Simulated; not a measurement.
**C₃HClF+: geometry optimisation**

Aim: relax C₃HClF+ at this level.

The runs use an electronic-structure code; RKS BHLYP-D4/def2-TZVP.

**1. The starting structure**

6 atoms, charge 1, spin multiplicity 1.

Atoms are counted from 1 here; the program's logs count them from 0.

Bond lengths: F1–C2 1.240 Å, C2–C3 1.238 Å, C3–C4 1.370 Å, C4–Cl5 1.659 Å, C4–H6 1.110 Å. Angles: F1–C2–C3 179.5°, C2–C3–C4 177.5°, C3–C4–Cl5 123.4°, C3–C4–H6 120.8°, Cl5–C4–H6 115.8°.

Geometry (Å):

```xyz
6

F    -0.33112   -2.75657    0.29895
C    -0.17267   -1.53250    0.18277
C    -0.01995   -0.31033    0.05870
C     0.18319    1.04131   -0.03003
Cl   -0.46997    1.98633   -1.22718
H     0.81051    1.57176    0.71680
```

**2. Relaxation**

input.yaml reads:

```yaml
crystal:
  periodic: [false, false, false]
  atoms:
    - { symbol: F, position_ang: [-0.331122, -2.756573, 0.298949] }
    - { symbol: C, position_ang: [-0.172674, -1.532503, 0.182766] }
    - { symbol: C, position_ang: [-0.01995, -0.310325, 0.058703] }
    - { symbol: C, position_ang: [0.183193, 1.041312, -0.030035] }
    - { symbol: Cl, position_ang: [-0.469968, 1.98633, -1.227181] }
    - { symbol: H, position_ang: [0.81051, 1.571759, 0.716797] }
total_charge: 1
basis:
  gaussian: { orbitals: def2-TZVP }
hamiltonian:
  xc: { name: BHLYP }
  dispersion: d4
output:
  forces: true
relax:
  f_tol: 0.003
  max_steps: 120
```

Launch:

```bash
$ dft run input.yaml --threads 1 --pin off --max-ram 2560MiB --backend cpu --events-out ev --progress --plain --runs-dir out
```

The log of the run:

```text
Warning: RAYON_NUM_THREADS=1 ignored (pool sized by the plan → 1); use --threads N
The last accepted step is kept in <dir> (removed where the run ends without a failure and the disk answers)
Engine: dft, x86_64-unknown-linux-gnu
Functional definition: BHLYP
  parameter a = 0.5
  exchange = (1 - a)*b88_x + a*exact_x
  correlation = lyp_c
1171 factors; their error is unknown
mean field evaluation 1: about -18349.0549 eV, gradient 5.0e1 eV
mean field evaluation 2: about -18349.4889 eV, gradient 4.7e1 eV
mean field evaluation 4: about -18353.9411 eV, gradient 4.6e0 eV
mean field evaluation 8: about -18353.9960 eV, gradient 1.5e-1 eV
mean field evaluation 16: about -18354.1220 eV, gradient 6.0e-4 eV
mean field -18354.12196520 eV, -674.5015413504 hartree, gradient 3.7e-5 eV, S^2 0.000000; 0 other end points of the search recorded, 0 dependent functions left out
the calculation of the forces begins
reference -18354.12211966 eV, -674.5015470266 hartree; 22, 22 occupied and 145, 145 virtual orbitals, 1171 factors
relax step   1: F+E_penalty+E_count = -18354.24359226 eV  Δ(F+E_penalty+E_count) = +0.000e0 eV  max|allowed force component| = 2.441e0 eV/Å  Δτ_max = 0.0000 Å  (34 SCF iters, accepted)
these checks for a lower state are left out or cut short: starts, cluster_reference, orbital_swaps, neighbouring_geometries, increment
1171 factors; their error is unknown
mean field -18354.23960142 eV, -674.5058644016 hartree, gradient 2.1e-5 eV, S^2 0.000000; 0 other end points of the search recorded, 0 dependent functions left out
the calculation of the forces begins
reference -18354.23975457 eV, -674.5058700300 hartree; 22, 22 occupied and 145, 145 virtual orbitals, 1171 factors
relax step   2: F+E_penalty+E_count = -18354.36276344 eV  Δ(F+E_penalty+E_count) = -1.192e-1 eV  max|allowed force component| = 3.862e-1 eV/Å  Δτ_max = 0.0496 Å  (39 SCF iters, accepted)
these checks for a lower state are left out or cut short: starts, cluster_reference, orbital_swaps, neighbouring_geometries, increment
1171 factors; their error is unknown
mean field evaluation 32: about -18354.2452 eV, gradient 4.6e-3 eV
mean field -18354.24515120 eV, -674.5060683524 hartree, gradient 1.8e-5 eV, S^2 0.000000; 0 other end points of the search recorded, 0 dependent functions left out
the calculation of the forces begins
reference -18354.24530406 eV, -674.5060739700 hartree; 22, 22 occupied and 145, 145 virtual orbitals, 1171 factors
relax step   3: F+E_penalty+E_count = -18354.36859087 eV  Δ(F+E_penalty+E_count) = -5.827e-3 eV  max|allowed force component| = 1.576e-1 eV/Å  Δτ_max = 0.0109 Å  (39 SCF iters, accepted)
these checks for a lower state are left out or cut short: starts, cluster_reference, orbital_swaps, neighbouring_geometries, increment
1171 factors; their error is unknown
mean field -18354.23095631 eV, -674.5055466997 hartree, gradient 1.8e-5 eV, S^2 0.000000; 0 other end points of the search recorded, 0 dependent functions left out
the calculation of the forces begins
reference -18354.23110903 eV, -674.5055523121 hartree; 22, 22 occupied and 145, 145 virtual orbitals, 1171 factors
relax step   4: F+E_penalty+E_count = -18354.35444174 eV  Δ(F+E_penalty+E_count) = +1.415e-2 eV  max|allowed force component| = 5.102e-1 eV/Å  Δτ_max = 0.0388 Å  (39 SCF iters, rejected (line search))
these checks for a lower state are left out or cut short: starts, cluster_reference, orbital_swaps, neighbouring_geometries, increment
1171 factors; their error is unknown
mean field -18354.24537770 eV, -674.5060766762 hartree, gradient 1.8e-5 eV, S^2 0.000000; 0 other end points of the search recorded, 0 dependent functions left out
the calculation of the forces begins
reference -18354.24553056 eV, -674.5060822937 hartree; 22, 22 occupied and 145, 145 virtual orbitals, 1171 factors
relax step   5: F+E_penalty+E_count = -18354.36881423 eV  Δ(F+E_penalty+E_count) = -2.234e-4 eV  max|allowed force component| = 1.104e-1 eV/Å  Δτ_max = 0.0033 Å  (40 SCF iters, accepted)
these checks for a lower state are left out or cut short: starts, cluster_reference, orbital_swaps, neighbouring_geometries, increment
1171 factors; their error is unknown
mean field -18354.24552971 eV, -674.5060822623 hartree, gradient 1.8e-5 eV, S^2 0.000000; 0 other end points of the search recorded, 0 dependent functions left out
the calculation of the forces begins
reference -18354.24568250 eV, -674.5060878773 hartree; 22, 22 occupied and 145, 145 virtual orbitals, 1171 factors
relax step   6: F+E_penalty+E_count = -18354.36898782 eV  Δ(F+E_penalty+E_count) = -1.736e-4 eV  max|allowed force component| = 6.749e-2 eV/Å  Δτ_max = 0.0032 Å  (40 SCF iters, accepted)
these checks for a lower state are left out or cut short: starts, cluster_reference, orbital_swaps, neighbouring_geometries, increment
1171 factors; their error is unknown
mean field -18354.24562877 eV, -674.5060859030 hartree, gradient 1.8e-5 eV, S^2 0.000000; 0 other end points of the search recorded, 0 dependent functions left out
the calculation of the forces begins
reference -18354.24578159 eV, -674.5060915187 hartree; 22, 22 occupied and 145, 145 virtual orbitals, 1171 factors
relax step   7: F+E_penalty+E_count = -18354.36907136 eV  Δ(F+E_penalty+E_count) = -8.355e-5 eV  max|allowed force component| = 1.242e-2 eV/Å  Δτ_max = 0.0017 Å  (40 SCF iters, accepted)
these checks for a lower state are left out or cut short: starts, cluster_reference, orbital_swaps, neighbouring_geometries, increment
1171 factors; their error is unknown
mean field evaluation 64: about -18354.1192 eV, gradient 2.8e-4 eV
mean field -18354.24563445 eV, -674.5060861113 hartree, gradient 1.8e-5 eV, S^2 0.000000; 0 other end points of the search recorded, 0 dependent functions left out
the calculation of the forces begins
reference -18354.24578725 eV, -674.5060917270 hartree; 22, 22 occupied and 145, 145 virtual orbitals, 1171 factors
relax step   8: F+E_penalty+E_count = -18354.36906799 eV  Δ(F+E_penalty+E_count) = +3.375e-6 eV  max|allowed force component| = 2.588e-2 eV/Å  Δτ_max = 0.0010 Å  (40 SCF iters, rejected (line search))
these checks for a lower state are left out or cut short: starts, cluster_reference, orbital_swaps, neighbouring_geometries, increment
1171 factors; their error is unknown
mean field -18354.24563264 eV, -674.5060860452 hartree, gradient 1.8e-5 eV, S^2 0.000000; 0 other end points of the search recorded, 0 dependent functions left out
the calculation of the forces begins
reference -18354.24578545 eV, -674.5060916608 hartree; 22, 22 occupied and 145, 145 virtual orbitals, 1171 factors
relax step   9: F+E_penalty+E_count = -18354.36907533 eV  Δ(F+E_penalty+E_count) = -3.969e-6 eV  max|allowed force component| = 2.950e-3 eV/Å  Δτ_max = 0.0005 Å  (40 SCF iters, accepted)
1171 factors; their error is unknown
mean field evaluation 96: about -18354.2456 eV, gradient 9.1e-3 eV
mean field -18354.24563264 eV, -674.5060860452 hartree, gradient 1.8e-5 eV, S^2 0.000000; 1 other end points of the search recorded, 0 dependent functions left out
the calculation of the forces begins
reference -18354.24578545 eV, -674.5060916608 hartree; 22, 22 occupied and 145, 145 virtual orbitals, 1171 factors
Total energy: -18354.36922814 eV, -674.5106280960 hartree
Atom 0 at    -0.324938    -2.700292     0.292303 Å, force     0.000031    -0.000710     0.000253 eV/Å
Atom 1 at    -0.167171    -1.495538     0.180132 Å, force     0.000465     0.000743     0.000368 eV/Å
Atom 2 at    -0.018263    -0.310258     0.060756 Å, force    -0.001760    -0.002326    -0.001722 eV/Å
Atom 3 at     0.180523     1.024156    -0.029089 Å, force     0.001996     0.002950     0.001957 eV/Å
Atom 4 at    -0.462791     1.949379    -1.206420 Å, force    -0.000393    -0.000291    -0.000479 eV/Å
Atom 5 at     0.792629     1.532553     0.702317 Å, force    -0.000339    -0.000366    -0.000377 eV/Å
Dipole moment:     0.194493     0.126904     0.242097 e Å
```

Wall time 3.2 min (1 thread of Intel Xeon at 2.50GHz (Skylake/Cascade Lake), shared host); peak memory 0.34 GiB.

Step by step: (the energy doesn't fall at every step)

| step | energy from step 1 (eV) | largest force component (eV/Å) |
| --- | --- | --- |
| 1 | 0.0000 | 2.4405 |
| 2 | -0.1192 | 0.3862 |
| 3 | -0.1250 | 0.1576 |
| 4 | -0.1109 | 0.5102 |
| 5 | -0.1252 | 0.1104 |
| 6 | -0.1254 | 0.0675 |
| 7 | -0.1255 | 0.0124 |
| 8 | -0.1255 | 0.0259 |
| 9 | -0.1255 | 0.0029 |

Bonds that changed most:

| bond | before (Å) | after (Å) | change (Å) |
| --- | --- | --- | --- |
| C2–C3 | 1.238 | 1.201 | -0.037 |
| C4–H6 | 1.110 | 1.081 | -0.029 |
| C4–Cl5 | 1.659 | 1.630 | -0.029 |
| F1–C2 | 1.240 | 1.220 | -0.020 |
| C3–C4 | 1.370 | 1.352 | -0.018 |

**3. Results**

```
             quantity      value
        energy gained  0.1255 eV
root mean square move    0.038 Å
```

**Reading.** Bond lengths: F1–C2 1.220 Å, C2–C3 1.201 Å, C3–C4 1.352 Å, C4–Cl5 1.630 Å, C4–H6 1.081 Å. Angles: F1–C2–C3 179.5°, C2–C3–C4 177.7°, C3–C4–Cl5 123.4°, C3–C4–H6 120.2°, Cl5–C4–H6 116.4°. No frequencies were computed here.
